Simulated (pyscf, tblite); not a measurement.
## Routes from :N–F (SMILES [N]F) [triplet] + F–Si(F)(F)–F (SMILES F[Si](F)(F)F)

Candidate steps break at most two bonds and form at most two. Each was searched with GFN2-xTB (tblite) first. Single points on ωB97X-D3(BJ)/def2-SVP structures (PySCF, gas phase). Energies: ωB97M-D3(BJ)/def2-TZVP, kJ/mol, from the separated reactants, triplet surface; ΔG‡ with ideal gas, 1 atm, RRHO with modes under 100 cm⁻¹ raised to 100, one conformer, R ln 2 for chiral ones without a mode under 150 cm⁻¹.

```csv
products,type,ΔE‡,ΔE,ΔG‡ 298 K,ΔG‡ 900 K,ν‡ (cm⁻¹)
:N–F [triplet] + F–Si(F)(F)–F,four-centre exchange,320.2,0.0,359.2,438.9,1001i
F–N•–F + F–Si•(F)–F,atom transfer,444.7,+402.2,475.4,538.7,852i
```

Candidates for which no direct saddle was found, with how the search ended (this doesn't prove that none exists):
- :N–Si(F)(F)–F + F–F: products over 85 kcal/mol up at GFN2-xTB; not searched further
- F–N•–Si(F)(F)–F + F: search stopped unfinished

Plain bond fissions and candidates not yet searched are not listed, and one of them may be faster. Each barrier is that of the saddle found; lower ones may exist.
